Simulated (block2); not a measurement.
# [NO2]+ (SMILES O=[N+]=O) at DMRG/ANO-RCC-MB

Aim: the vertical singlet–triplet gap of [NO2]+ at DMRG/ANO-RCC-MB, from 2 runs. 

The calculation is run with block2 0.5.4.

3 further runs of the same task are left out: 1 that didn't finish, 2 set aside as unsound or not needed. Runs told in other sessions of the task aren't counted.

**1. Starting point**

[NO2]+: 3 atoms, total charge +1, spin state singlet. SMILES: `O=[N+]=O`. The shape is that of a PBE0-D4/def2-TZVP optimisation.

Bond lengths: O1–N2 1.110 Å, N2–O3 1.110 Å. Angles: O1–N2–O3 180.0°.

**2. A single-point energy at DMRG/ANO-RCC-MB**

prepare.py

```python
from pyscf import ao2mo, cc, dft, gto, mcscf, mp, scf
from pyscf.tools import fcidump

geom = "mol.xyz"
mol = gto.M(
    atom=geom,
    basis="ano-rcc-mb",
    charge=1,
    spin=0,
    verbose=3,
    max_memory=2000,
)
print("basis functions          = %d" % (mol.nao))
mf = scf.RHF(mol)
mf.conv_tol = 1e-10
mf.max_cycle = 200
mf.kernel()
if not mf.converged:
    mf = mf.newton().run(mf.mo_coeff, mf.mo_occ)
print(f"E(SCF)                   = {mf.e_tot:.10f}")
# single-reference ladder for comparison
ref = mf
pt = mp.MP2(ref, frozen=3).run()
mycc = cc.CCSD(ref, frozen=3)
mycc.max_cycle = 150
mycc.kernel()
print("E(MP2)                   = %.10f" % (pt.e_tot))
if mycc.converged:
    print(f"CCSD total energy        = {mycc.e_tot:.10f}")
    print(f"E(CCSD(T))               = {mycc.e_tot + mycc.ccsd_t():.10f}")
    print("T1 diagnostic            = %.4f" % (mycc.get_t1_diagnostic()))
# a few density functionals on the same geometry and basis
ks = dft.RKS(mol, xc="tpssh").set(conv_tol=1e-9, verbose=3).run()
if ks.converged:
    print("E(TPSSh)                 = %.8f" % (ks.e_tot))
ks = dft.RKS(mol, xc="b3lyp").set(conv_tol=1e-9, verbose=3).run()
if ks.converged:
    print(f"E(B3LYP)                 = {ks.e_tot:.8f}")
ks = dft.RKS(mol, xc="bhandhlyp").set(conv_tol=1e-9, verbose=3).run()
if ks.converged:
    print("E(BHLYP)                 = %.8f" % (ks.e_tot))
# FCIDUMP for the DMRG program
cas = mcscf.CASCI(mf, 12, 16)
h1, ecore = cas.get_h1eff()
fcidump.from_integrals("FCIDUMP", h1, cas.get_h2eff(), 12, 16, nuc=ecore, ms=0)
# exact diagonalisation in the same space
ci = mcscf.CASCI(mf, 12, (8, 8))
ci.fix_spin_(ss=0)
ci.fcisolver.conv_tol = 1e-10
ci.fcisolver.max_cycle = 200
ci.kernel()
print(f"FCI energy               = {ci.e_tot:.10f}")
```

dmrg.conf

```
sym c1
orbitals FCIDUMP
nelec 16
spin 0
irrep 1
occ 2 2 2 2 2 2 2 2 0 0 0 0
cbias 0.3
schedule
0 12 1E-08 1E-03
4 25 1E-08 1E-04
6 50 1E-08 1E-04
10 100 1E-08 1E-05
14 100 1E-09 0.0
end
maxiter 20
sweep_tol 1E-06
fiedler
mem 1g
num_thrds 1
prefix ./tmp
outputlevel 1
```

Run with:

```console
$ python prepare.py && block2main dmrg.conf
```

What it wrote:

```text
$ python prepare.py
basis functions          = 15
converged SCF energy = -203.18131941867
E(SCF)                   = -203.1813194187
E(RMP2) = -203.448858391547  E_corr = -0.267538972876326
E(SCS-RMP2) = -203.436256081768  E_corr = -0.254936663097566
E(CCSD) = -203.4200465721269  E_corr = -0.2387271534565646
E(MP2)                   = -203.4488583915
CCSD total energy        = -203.4200465721
CCSD(T) correction = -0.0250937442908067
E(CCSD(T))               = -203.4451403164
T1 diagnostic            = 0.0208
converged SCF energy = -204.26270288256
E(TPSSh)                 = -204.26270288
converged SCF energy = -204.242903865406
E(B3LYP)                 = -204.24290387
converged SCF energy = -204.110127951472
E(BHLYP)                 = -204.11012795
CASCI E = -203.445003928309  E(CI) = -77.7025162296128  S^2 = 0.0000000
FCI energy               = -203.4450039283

$ block2main dmrg.conf

********************************** INPUT START **********************************
sym                                                             c1
orbitals                                                   FCIDUMP
nelec                                                           16
spin                                                             0
irrep                                                            1
occ                                        2 2 2 2 2 2 2 2 0 0 0 0
cbias                                                          0.3
maxiter                                                         20
sweep_tol                                                    1E-06
fiedler
mem                                                             1g
num_thrds                                                        1
prefix                                                       ./tmp
outputlevel                                                      1
schedule                  Sweep   0-   3 : Mmps =    12 Noise =     0.001 DavTol =     1e-08
                          Sweep   4-   5 : Mmps =    25 Noise =    0.0001 DavTol =     1e-08
                          Sweep   6-   9 : Mmps =    50 Noise =    0.0001 DavTol =     1e-08
                          Sweep  10-  13 : Mmps =   100 Noise =     1e-05 DavTol =     1e-08
                          Sweep  14-  19 : Mmps =   100 Noise =         0 DavTol =     1e-09
********************************** INPUT END   **********************************

SPIN ADAPTED - REAL DOMAIN - DOUBLE PREC
qc mpo type =  QCTypes.Conventional
 UseMainStack = 0 MinDiskUsage = 1 MinMemUsage = 0 IBuf = 0 OBuf = 0
 FPCompression: prec = 1.00e-16 chunk = 1024
 IMain = 0 B / 66.8 MB DMain = 0 B / 343 MB ISeco = 0 B / 28.6 MB DSeco = 0 B / 515 MB
 OpenMP = 1 TBB = 0 BLIS = 0 MKL = NONE  SeqType = Tasked AlignType = None MKLIntLen = 4
 THREADING = 2 layers : Global | Operator BatchedGEMM
 NUMBER : Global = 1 Operator = 1 Quanta = 0 MKL = 1
 COMPLEX = 1 SINGLE-PREC = 1 KSYMM = 0
using fiedler reorder =  [ 3  6  9  0  1  2  5 10 11  8  7  4]
read integral finished 0.006402542116120458
integral sym error =            0
MinMPOMemUsage =  False
MPS =  CCRRRRRRRRRR 0 2 < N=16 S=0 PG=0 >
GS INIT MPS BOND DIMS =       1     3    10    20    19    20    21    20    19    20    10     3     1
pre-mpo memory usage =  155 MB
build mpo start ...
build mpo finished ... Tread = 0.000 Twrite = 0.000 T = 0.008
simpl mpo start ...
simpl mpo finished ... Tread = 0.000 Twrite = 0.000 T = 0.024
GS MPO BOND DIMS =      17    24    35    50    69    92    69    50    35    24    17     1
build 1pdm mpo 0.061377322068437934
build identity mpo 0.06230722810141742
memory usage =  166 MB
para mpo finished 0.06281883805058897
env init finished 0.10807059309445322

Sweep =    0 | Direction =  forward | Bond dimension =   12 | Noise =  1.00e-03 | Dav threshold =  1.00e-08
Time elapsed =      0.152 | E =    -203.3152150765 | DW = 3.88778e-04

Sweep =    1 | Direction = backward | Bond dimension =   12 | Noise =  1.00e-03 | Dav threshold =  1.00e-08
Time elapsed =      0.234 | E =    -203.3928959351 | DE = -7.77e-02 | DW = 6.51325e-04

Sweep =    2 | Direction =  forward | Bond dimension =   12 | Noise =  1.00e-03 | Dav threshold =  1.00e-08
Time elapsed =      0.324 | E =    -203.4257366373 | DE = -3.28e-02 | DW = 6.79131e-04

Sweep =    3 | Direction = backward | Bond dimension =   12 | Noise =  1.00e-03 | Dav threshold =  1.00e-08
Time elapsed =      0.407 | E =    -203.4272298613 | DE = -1.49e-03 | DW = 9.03516e-04

Sweep =    4 | Direction =  forward | Bond dimension =   25 | Noise =  1.00e-04 | Dav threshold =  1.00e-08
Time elapsed =      0.522 | E =    -203.4353420687 | DE = -8.11e-03 | DW = 5.07482e-05

Sweep =    5 | Direction = backward | Bond dimension =   25 | Noise =  1.00e-04 | Dav threshold =  1.00e-08
Time elapsed =      0.665 | E =    -203.4400033306 | DE = -4.66e-03 | DW = 2.54111e-04

Sweep =    6 | Direction =  forward | Bond dimension =   50 | Noise =  1.00e-04 | Dav threshold =  1.00e-08
Time elapsed =      0.878 | E =    -203.4428432336 | DE = -2.84e-03 | DW = 2.41876e-05

Sweep =    7 | Direction = backward | Bond dimension =   50 | Noise =  1.00e-04 | Dav threshold =  1.00e-08
Time elapsed =      1.181 | E =    -203.4440098445 | DE = -1.17e-03 | DW = 5.85605e-05

Sweep =    8 | Direction =  forward | Bond dimension =   50 | Noise =  1.00e-04 | Dav threshold =  1.00e-08
Time elapsed =      1.474 | E =    -203.4443667758 | DE = -3.57e-04 | DW = 5.10062e-05

Sweep =    9 | Direction = backward | Bond dimension =   50 | Noise =  1.00e-04 | Dav threshold =  1.00e-08
Time elapsed =      1.771 | E =    -203.4443670166 | DE = -2.41e-07 | DW = 6.81952e-05

Sweep =   10 | Direction =  forward | Bond dimension =  100 | Noise =  1.00e-05 | Dav threshold =  1.00e-08
Time elapsed =      2.331 | E =    -203.4447673295 | DE = -4.00e-04 | DW = 8.39715e-07

Sweep =   11 | Direction = backward | Bond dimension =  100 | Noise =  1.00e-05 | Dav threshold =  1.00e-08
Time elapsed =      3.251 | E =    -203.4449434743 | DE = -1.76e-04 | DW = 4.60511e-06

Sweep =   12 | Direction =  forward | Bond dimension =  100 | Noise =  1.00e-05 | Dav threshold =  1.00e-08
Time elapsed =      3.993 | E =    -203.4449746350 | DE = -3.12e-05 | DW = 6.38357e-06

Sweep =   13 | Direction = backward | Bond dimension =  100 | Noise =  1.00e-05 | Dav threshold =  1.00e-08
Time elapsed =      4.696 | E =    -203.4449775116 | DE = -2.88e-06 | DW = 5.96957e-06

Sweep =   14 | Direction =  forward | Bond dimension =  100 | Noise =  0.00e+00 | Dav threshold =  1.00e-09
Time elapsed =      5.437 | E =    -203.4449798653 | DE = -2.35e-06 | DW = 4.93576e-06

Sweep =   15 | Direction = backward | Bond dimension =  100 | Noise =  0.00e+00 | Dav threshold =  1.00e-09
Time elapsed =      6.133 | E =    -203.4449861096 | DE = -6.24e-06 | DW = 5.40263e-06

Sweep =   16 | Direction =  forward | Bond dimension =  100 | Noise =  0.00e+00 | Dav threshold =  1.00e-09
Time elapsed =      6.812 | E =    -203.4449862637 | DE = -1.54e-07 | DW = 5.40412e-06

Final canonical form =  LLLLLLLLLLLC 10
DMRG Energy = -203.444986263657881
```

Run time: 18 s. Hardware: 1 thread of Arm Neoverse V2, shared host; peak memory 0.19 GiB.

(Part 1 of 2 ends here.)
